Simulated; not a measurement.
Species: dimethylaminoboronic acid, C$_{2}$H$_{8}$BNO$_{2}$ (charge 0, singlet). SMILES: CN(C)B(O)O
Geometry from a B3LYP-D3(BJ)/def2-TZVP optimisation:
```
N
B 1 1.4090
O 2 1.3872 1 118.49
H 3 0.9588 2 115.24 1 180.00
O 2 1.3872 3 123.01 4 0.00
H 5 0.9588 2 115.24 3 0.00
C 1 1.4480 2 122.86 3 0.00
H 7 1.0866 1 110.22 2 0.00
H 7 1.0968 8 108.53 1 -121.76
H 7 1.0968 8 108.53 9 -116.48
C 1 1.4480 2 122.86 3 180.00
H 11 1.0866 1 110.22 2 0.00
H 11 1.0968 12 108.53 1 -121.76
H 11 1.0968 12 108.53 13 -116.48
```


Wanted: enthalpy of formation at 298 K (from the atomisation energy, B3LYP-D3(BJ)/def2-TZVP harmonic zero-point and thermal terms from the program, and the atoms' enthalpies of formation in the G2/97 table, which holds older values for B and Si; no spin-orbit terms, and no core term in the frozen-core levels), in eV. Cores are frozen in the correlated levels unless marked. UHF or UKS for open shells. No spin-orbit coupling. Non-relativistic unless marked X2C. The coupled-cluster limit lacks core correlation, which all-electron functionals hold. Basis-set limits of correlation are two-point, X^-3; Hartree-Fock from the larger set.

```csv
level,program,enthalpy of formation at 298 K (eV)
HF/STO-3G,unnamed code,2.45
PBE-D3(BJ)/def2-TZVPD,unnamed code + dftd3,-8.95
BLYP-D4/def2-TZVPD,unnamed code + dftd4,-7.72
PBE0-D4/def2-TZVP,unnamed code + dftd4,-7.71
```

Task: Predict the CCSD(T)/CBS(cc-pVTZ,cc-pVQZ) result.

Result: -7.62 eV, so PBE0-D4/def2-TZVP differs from it by -0.09 eV.
